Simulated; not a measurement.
**C3H3NO (oxazole) at BCCD(T)/ANO-RCC-VDZ (sfX2C, density fitting with cc-pVTZ-jkfit, cc-pVDZ-rifit for correlation)**

Aim: a geometry optimisation of C3H3NO (oxazole). 

The results are computed with an electronic-structure code.

## 1. The molecule

The species is C3H3NO (8 atoms), meant as a singlet with charge 0. As SMILES, `c1cocn1`. All atoms were displaced at random from a relaxed shape. The run starts from this shape.

Bond lengths: C1–C2 1.406 Å, C2–O3 1.346 Å, O3–C4 1.361 Å, C1–N5 1.393 Å, C4–N5 1.298 Å, C1–H6 1.047 Å, C2–H7 1.191 Å, C4–H8 1.160 Å. Some angles: C1–C2–O3 106.7°, C2–C1–N5 108.4°, C2–O3–C4 105.4°, O3–C4–N5 114.2°, C1–N5–C4 103.6°, C1–C2–H7 134.1°, O3–C2–H7 119.1°, C2–C1–H6 123.5°, N5–C1–H6 127.6°, O3–C4–H8 117.4°.

## 2. A structure relaxation at BCCD(T)/ANO-RCC-VDZ (sfX2C, density fitting with cc-pVTZ-jkfit, cc-pVDZ-rifit for correlation)

in.yaml reads:

```yaml
crystal:
  periodic: [false, false, false]
  atoms:
    - {symbol: C, position_ang: [-0.089090, 0.956708, 0.426670]}
    - {symbol: C, position_ang: [1.028105, 0.208616, 0.015691]}
    - {symbol: O, position_ang: [0.557043, -0.953403, -0.472848]}
    - {symbol: C, position_ang: [-0.780519, -0.935007, -0.221276]}
    - {symbol: N, position_ang: [-1.238684, 0.223925, 0.141605]}
    - {symbol: H, position_ang: [-0.028747, 1.944948, 0.767436]}
    - {symbol: H, position_ang: [2.205247, 0.375067, 0.080131]}
    - {symbol: H, position_ang: [-1.422738, -1.781825, -0.686141]}
basis:
  gaussian:
    orbitals: ANO-RCC-VDZ.json
    fitting: {mean_field: cc-pVTZ-jkfit, correlation: cc-pVDZ-rifit.json}
correlation:
  method: bccd_t
  electrons: outside_noble_gas
relax:
  escape_saddle: false
output: {orbitals: {seedname: orbitals}}
```

The basis set ANO-RCC-VDZ is read from a file made from the Basis Set Exchange's data (not shown).

Run with:

```console
$ dft run in.yaml --threads 1 --pin off --max-ram 2610MiB --events-out events.jsonl --progress --plain --runs-dir runs
```

What it wrote:

```text
Warning: RAYON_NUM_THREADS=1 ignored (pool sized by the plan → 1); use --threads N
The last accepted step is kept in runs//last_step.txt (removed where the run ends without a failure and the disk answers)
[... 12 lines left out ...]
5 core orbitals not correlated: weight in the atoms' cores, before any rotation towards them, 1.000 or more for the frozen orbitals, at most 0.000 for the correlated occupied ones
[... 43 lines left out ...]
5 core orbitals not correlated: weight in the atoms' cores, before any rotation towards them, 1.000 or more for the frozen orbitals, at most 0.000 for the correlated occupied ones
[... 44 lines left out ...]
5 core orbitals not correlated: weight in the atoms' cores, before any rotation towards them, 1.000 or more for the frozen orbitals, at most 0.000 for the correlated occupied ones
[... 43 lines left out ...]
5 core orbitals not correlated: weight in the atoms' cores, before any rotation towards them, 1.000 or more for the frozen orbitals, at most 0.000 for the correlated occupied ones
[... 38 lines left out ...]
Total energy: -6673.10354028 eV, -245.2320319133 hartree
[... 9 lines left out ...]
Dipole moment:     0.302394     0.075781     0.015406 e Å
```

Wall time 35 s (1 thread of Arm Neoverse V2, shared host).

The path in brief:

| step | energy from the first frame kept (eV) | largest force (eV/Å) |
| --- | --- | --- |
| 1 | 0.0000 | 5.6972 |
| 2 | -0.4660 | 1.9945 |
| 3 | -0.7216 | 1.5004 |
| 4 | -0.7472 | 0.2832 |
| 5 | -0.7493 | 0.1278 |
| 6 | -0.7497 | 0.0330 |
| 7 | -0.7498 | 0.0087 |

After the run. Bond lengths: C1–C2 1.370 Å, C2–O3 1.432 Å, O3–C4 1.425 Å, C1–N5 1.447 Å, C4–N5 1.317 Å, C1–H6 1.089 Å, C2–H7 1.088 Å, C4–H8 1.088 Å. Some angles: C1–C2–O3 108.0°, C2–C1–N5 109.5°, C2–O3–C4 103.8°, O3–C4–N5 113.6°, C1–N5–C4 105.2°, C1–C2–H7 135.8°, O3–C2–H7 116.2°, C2–C1–H6 129.7°, N5–C1–H6 120.8°, O3–C4–H8 116.8°.

## 3. What came out

Level: BCCD(T)/ANO-RCC-VDZ (sfX2C, density fitting with cc-pVTZ-jkfit, cc-pVDZ-rifit for correlation), 5 core orbitals frozen.

| quantity | value |
| --- | --- |
| total energy at the end | -245.23203 Eh |
| dipole moment (correlated density) | 1.50 D |
| HOMO energy (Hartree–Fock orbitals) | -10.25 eV |
| LUMO energy (Hartree–Fock orbitals) | 2.62 eV |
| HOMO–LUMO gap (Hartree–Fock orbitals) | 12.87 eV |
| correlation energy (5 core orbitals frozen) | -554.4 mEh |
| (T) correction | -24.21 mEh |

**Reading.** At the final geometry: Bond lengths: C1–C2 1.370 Å, C2–O3 1.432 Å, O3–C4 1.425 Å, C1–N5 1.447 Å, C4–N5 1.317 Å, C1–H6 1.089 Å, C2–H7 1.088 Å, C4–H8 1.088 Å. Some angles: C1–C2–O3 108.0°, C2–C1–N5 109.5°, C2–O3–C4 103.8°, O3–C4–N5 113.6°, C1–N5–C4 105.2°, C1–C2–H7 135.8°, O3–C2–H7 116.2°, C2–C1–H6 129.7°, N5–C1–H6 120.8°, O3–C4–H8 116.8°. The restricted solution is unstable to spin breaking: an unrestricted one lies lower. The optimisation took 6 steps and changed the energy by -0.750 eV. The triples make up 4.4 % of the correlation energy.
